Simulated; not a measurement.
Input:

Input:
```yaml
crystal:
  periodic: [false, false, false]
  atoms:
    - {symbol: C, position_ang: [0.24718838, 1.00535610, -0.12239113]}
    - {symbol: O, position_ang: [0.11934353, 0.18063389, 1.13135105]}
    - {symbol: C, position_ang: [0.13972492, -0.46669957, -0.10031742]}
    - {symbol: H, position_ang: [-0.81553055, 1.40673885, -0.32026865]}
    - {symbol: H, position_ang: [-0.77995264, -1.04040069, -0.33909769]}
    - {symbol: H, position_ang: [1.03597502, -1.08733717, -0.27763934]}
basis:
  gaussian:
    orbitals: def2-TZVP
hamiltonian:
  xc: b3lyp
  dispersion: d3bj
total_charge: -1
relax: {f_tol: 0.002, max_steps: 150}
```

Q: Predict the final energy.

A: -153.19335 Eh (B3LYP-D3(BJ)/def2-TZVP). The basis has 111 functions. The run takes very roughly 25 core-seconds.
